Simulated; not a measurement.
## Molecular dynamics of C2H6FNO2

Input file:

```yaml
crystal:
  periodic: [false, false, false]
  atoms:
    - { symbol: H, position_ang: [-0.8646, -1.8834, 0.0219] }
    - { symbol: O, position_ang: [-0.1856, -0.9451, 0.5501] }
    - { symbol: C, position_ang: [-0.1639, -0.0115, -0.3173] }
    - { symbol: O, position_ang: [0.4865, 1.1241, -0.0539] }
    - { symbol: C, position_ang: [1.1382, 1.2146, 1.2041] }
    - { symbol: "N", position_ang: [-0.7589, -0.1405, -1.4623] }
    - { symbol: H, position_ang: [-1.333, -1.3475, -1.4899] }
    - { symbol: F, position_ang: [-1.5144, -2.3642, -0.8706] }
    - { symbol: H, position_ang: [0.411, 1.1689, 2.0179] }
    - { symbol: H, position_ang: [1.6474, 2.1749, 1.2044] }
    - { symbol: H, position_ang: [1.856, 0.4003, 1.3245] }
    - { symbol: H, position_ang: [-0.7187, 0.6094, -2.129] }
magnetization:
  spin_polarized: true
basis:
  gaussian: { orbitals: STO-3G }
hamiltonian:
  xc: r2scan
md:
  timestep: 0.5
  n_steps: 117
  ensemble: nve
  temperature: 1000.0
  initial_velocities: maxwell_boltzmann
  seed: 949294
```

Command:

```bash
$ dft run input.yaml --threads 1 --pin off --max-ram 2048MiB --backend cpu --events-out ev --progress --plain --runs-dir out
```

It starts from a rough guess of a transition structure, not a stationary point.

Output, in part (one step line in 4, the closing report, with atoms numbered from 0):

```
md step     0: t =     0.00 fs  T =  1000.0 K  F+E_penalty+E_count = -10326.34826251 eV  E_kin = 1.292600 eV  conserved = -10325.05566252 eV  (27 SCF iters)
md step     4: t =     2.00 fs  T =   984.7 K  F+E_penalty+E_count = -10326.32746568 eV  E_kin = 1.272850 eV  conserved = -10325.05461535 eV  (31 SCF iters)
md step     8: t =     4.00 fs  T =   886.9 K  F+E_penalty+E_count = -10326.20121709 eV  E_kin = 1.146418 eV  conserved = -10325.05479933 eV  (31 SCF iters)
md step    12: t =     6.00 fs  T =   739.5 K  F+E_penalty+E_count = -10326.00772569 eV  E_kin = 0.955845 eV  conserved = -10325.05188094 eV  (31 SCF iters)
md step    16: t =     8.00 fs  T =   907.9 K  F+E_penalty+E_count = -10326.22902185 eV  E_kin = 1.173564 eV  conserved = -10325.05545770 eV  (33 SCF iters)
md step    20: t =    10.00 fs  T =   897.7 K  F+E_penalty+E_count = -10326.21529395 eV  E_kin = 1.160365 eV  conserved = -10325.05492921 eV  (33 SCF iters)
md step    24: t =    12.00 fs  T =   712.0 K  F+E_penalty+E_count = -10325.97401897 eV  E_kin = 0.920382 eV  conserved = -10325.05363712 eV  (33 SCF iters)
md step    28: t =    14.00 fs  T =   575.2 K  F+E_penalty+E_count = -10325.79696118 eV  E_kin = 0.743482 eV  conserved = -10325.05347935 eV  (33 SCF iters)
md step    32: t =    16.00 fs  T =   550.6 K  F+E_penalty+E_count = -10325.76450007 eV  E_kin = 0.711678 eV  conserved = -10325.05282242 eV  (34 SCF iters)
md step    36: t =    18.00 fs  T =   681.6 K  F+E_penalty+E_count = -10325.93589920 eV  E_kin = 0.881088 eV  conserved = -10325.05481122 eV  (30 SCF iters)
md step    40: t =    20.00 fs  T =   705.0 K  F+E_penalty+E_count = -10325.96551155 eV  E_kin = 0.911223 eV  conserved = -10325.05428893 eV  (33 SCF iters)
md step    44: t =    22.00 fs  T =   714.0 K  F+E_penalty+E_count = -10325.97567557 eV  E_kin = 0.922857 eV  conserved = -10325.05281888 eV  (32 SCF iters)
md step    48: t =    24.00 fs  T =   893.5 K  F+E_penalty+E_count = -10326.20959680 eV  E_kin = 1.154960 eV  conserved = -10325.05463641 eV  (33 SCF iters)
md step    52: t =    26.00 fs  T =  1031.4 K  F+E_penalty+E_count = -10326.38774760 eV  E_kin = 1.333125 eV  conserved = -10325.05462256 eV  (31 SCF iters)
md step    56: t =    28.00 fs  T =  1099.9 K  F+E_penalty+E_count = -10326.47566787 eV  E_kin = 1.421756 eV  conserved = -10325.05391144 eV  (31 SCF iters)
md step    60: t =    30.00 fs  T =  1107.3 K  F+E_penalty+E_count = -10326.48831499 eV  E_kin = 1.431276 eV  conserved = -10325.05703947 eV  (30 SCF iters)
md step    64: t =    32.00 fs  T =   826.8 K  F+E_penalty+E_count = -10326.12130888 eV  E_kin = 1.068723 eV  conserved = -10325.05258618 eV  (31 SCF iters)
md step    68: t =    34.00 fs  T =   678.0 K  F+E_penalty+E_count = -10325.93190395 eV  E_kin = 0.876399 eV  conserved = -10325.05550512 eV  (31 SCF iters)
md step    72: t =    36.00 fs  T =   427.4 K  F+E_penalty+E_count = -10325.60431255 eV  E_kin = 0.552419 eV  conserved = -10325.05189330 eV  (30 SCF iters)
md step    76: t =    38.00 fs  T =   526.9 K  F+E_penalty+E_count = -10325.73488775 eV  E_kin = 0.681104 eV  conserved = -10325.05378328 eV  (31 SCF iters)
md step    80: t =    40.00 fs  T =   713.7 K  F+E_penalty+E_count = -10325.97764504 eV  E_kin = 0.922464 eV  conserved = -10325.05518082 eV  (32 SCF iters)
md step    84: t =    42.00 fs  T =   810.4 K  F+E_penalty+E_count = -10326.10034855 eV  E_kin = 1.047586 eV  conserved = -10325.05276294 eV  (31 SCF iters)
md step    88: t =    44.00 fs  T =  1039.9 K  F+E_penalty+E_count = -10326.40121496 eV  E_kin = 1.344144 eV  conserved = -10325.05707067 eV  (31 SCF iters)
md step    92: t =    46.00 fs  T =   886.3 K  F+E_penalty+E_count = -10326.19845379 eV  E_kin = 1.145603 eV  conserved = -10325.05285103 eV  (29 SCF iters)
md step    96: t =    48.00 fs  T =   833.1 K  F+E_penalty+E_count = -10326.13157113 eV  E_kin = 1.076842 eV  conserved = -10325.05472865 eV  (32 SCF iters)
md step   100: t =    50.00 fs  T =   709.7 K  F+E_penalty+E_count = -10325.97187156 eV  E_kin = 0.917367 eV  conserved = -10325.05450502 eV  (33 SCF iters)
md step   104: t =    52.00 fs  T =   559.2 K  F+E_penalty+E_count = -10325.77515948 eV  E_kin = 0.722786 eV  conserved = -10325.05237363 eV  (33 SCF iters)
md step   108: t =    54.00 fs  T =   648.6 K  F+E_penalty+E_count = -10325.89288708 eV  E_kin = 0.838421 eV  conserved = -10325.05446643 eV  (32 SCF iters)
md step   112: t =    56.00 fs  T =   753.1 K  F+E_penalty+E_count = -10326.02654960 eV  E_kin = 0.973403 eV  conserved = -10325.05314635 eV  (34 SCF iters)
md step   116: t =    58.00 fs  T =   952.4 K  F+E_penalty+E_count = -10326.28629031 eV  E_kin = 1.231046 eV  conserved = -10325.05524407 eV  (34 SCF iters)
md step   117: t =    58.50 fs  T =   980.5 K  F+E_penalty+E_count = -10326.32257436 eV  E_kin = 1.267364 eV  conserved = -10325.05521017 eV  (30 SCF iters)
Total energy: -10326.32258115 eV, -379.4853554244 hartree
Atom 0 at    -0.719179    -1.895810    -0.063945 Å, force     0.412240     0.866175     1.759445 eV/Å
Atom 1 at    -0.218527    -1.022348     0.604102 Å, force     1.278848     1.872102    -2.592738 eV/Å
Atom 2 at    -0.104038    -0.051016    -0.408143 Å, force    -1.489561     0.807979     1.020278 eV/Å
Atom 3 at     0.537522     1.241095    -0.136450 Å, force    -0.025079    -1.755138     1.703892 eV/Å
Atom 4 at     1.098438     1.128679     1.291598 Å, force    -0.155358    -0.294108    -0.581601 eV/Å
Atom 5 at    -0.877771    -0.101378    -1.564556 Å, force     0.926424    -1.080732     1.598428 eV/Å
Atom 6 at    -1.405302    -1.395516    -1.322531 Å, force    -0.056249     1.109145    -1.311041 eV/Å
Atom 7 at    -1.446850    -2.330238    -0.788560 Å, force    -0.817056    -0.855913    -1.241685 eV/Å
Atom 8 at     0.289004     1.184168     2.099475 Å, force     0.775848    -0.234305    -1.131739 eV/Å
Atom 9 at     1.797506     1.993913     1.437100 Å, force    -0.323142    -0.536323    -0.262601 eV/Å
Atom 10 at     1.640934     0.130512     1.334828 Å, force    -0.442573     1.120217     0.441281 eV/Å
Atom 11 at    -0.752919     0.785397    -2.167461 Å, force    -0.084343    -1.019099     0.598082 eV/Å
Dipole moment:     0.142517     0.113990     0.046130 e Å
```

All steps were run. The conserved energy stayed within 0.39 meV per atom of its start (net change 0.038 meV per atom), so the integration is sound. A run of 0.059 ps of so small a system gives no equilibrium averages. The orbitals were unrestricted but ended closed-shell. Limits of this set-up: minimal basis.

The planned step would form N6–H7, H1–F8 and break H1–O2, H7–F8. These pairs go: N6–H7 1.34 → 1.42 Å, H1–F8 1.20 → 1.12 Å, H1–O2 1.27 → 1.21 Å, H7–F8 1.20 → 1.08 Å. In the last frame they stand as before the step (other bonds may differ from the relaxed reactants and products). These pairs come and go: their bonding changes 16 times, last at 57 of 58 fs, so the outcome isn't settled. It ends as C2H5NO2 + FH. Pairs count as bonded within 1.25 times the sum of covalent radii (0.12 Å more for H–H).

Last frame:

```xyz
12
Properties=species:S:1:pos:R:3
H -0.719 -1.896 -0.064
O -0.218 -1.022 0.604
C -0.104 -0.051 -0.408
O 0.537 1.241 -0.136
C 1.098 1.129 1.292
N -0.878 -0.101 -1.565
H -1.405 -1.395 -1.323
F -1.447 -2.330 -0.789
H 0.289 1.184 2.099
H 1.798 1.994 1.437
H 1.641 0.131 1.335
H -0.753 0.785 -2.167
```

The run took 22 min on 1 thread of Arm Neoverse N1, with other jobs on the host, peak memory 0.18 GiB.
